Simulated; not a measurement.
Species: CHO, SMILES `[CH]=O` (charge 0, multiplicity 2).

Task: Give a relaxed geometry from PBE0-D4/def2-TZVP run with an electronic-structure code.

Result: The relaxation ends at the bent formyl radical.
Z-matrix (Å, degrees):
```
C
O 1 1.1688
H 1 1.1248 2 124.77
```
